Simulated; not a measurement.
`CC1(O)C=C1` and `CC1(F)C=C1` differ in one atom or group.

PBE0-D4/def2-TZVP geometries, multiplicity 1. Each molecule was computed in one conformer, which needn't be the lowest.

```csv
property,`CC1(O)C=C1`
size of the dipole moment (PBE/def2-TZVPP) / D,1.74
HOMO energy (B3LYP/def2-TZVPP) / eV,-6.84
HOMO energy (PBE0/def2-TZVPP) / eV,-7.05
size of the dipole moment (ωB97M-V/def2-TZVPP) / D,1.90
LUMO energy (B3LYP/def2-TZVPP) / eV,-0.40
HOMO energy (PBE/def2-TZVPP) / eV,-5.61
```

Q: Give the same properties after the change, and the shifts. (Best estimate.)

A: Computed: 
```tsv
property	`CC1(F)C=C1`	shift
size of the dipole moment (PBE/def2-TZVPP) / D	2.04	0.30
HOMO energy (B3LYP/def2-TZVPP) / eV	-7.87	-1.03
HOMO energy (PBE0/def2-TZVPP) / eV	-8.08	-1.03
size of the dipole moment (ωB97M-V/def2-TZVPP) / D	2.19	0.29
LUMO energy (B3LYP/def2-TZVPP) / eV	-0.52	-0.12
HOMO energy (PBE/def2-TZVPP) / eV	-6.63	-1.02
```

With PBE0 the HOMO falls by 1.03 eV and the LUMO falls by 0.12 eV, so the gap widens by about 0.91 eV. PBE moves the HOMO by -1.02 eV and ωB97M-V by -1.02 eV. The zero-point energy changes by -31.9 kJ/mol with -3 modes. Dipoles are sizes alone; their direction can turn.

B3LYP here is the variant with VWN-RPA as its local correlation; programs differ in this.

Positive LUMOs are unbound, so they and the gaps depend on the basis.

Wall-clock times of runs on species here (10 to 11 atoms): PBE0-D4/def2-TZVPP single point (2 runs), 2.1 to 4 s each; B97M-V/def2-TZVPP single point (2 runs), 7 to 14 s each; PBE0-D4/def2-TZVP relaxation (2 runs), 14 to 30 s each; PBE0-D4/def2-TZVP vibrational analysis (2 runs), 1.8 to 3.4 min each. They ran on 2 to 4 threads of Arm Neoverse V1 or Arm Neoverse V2. The hosts were shared, so the times are rough. The program was a development build.
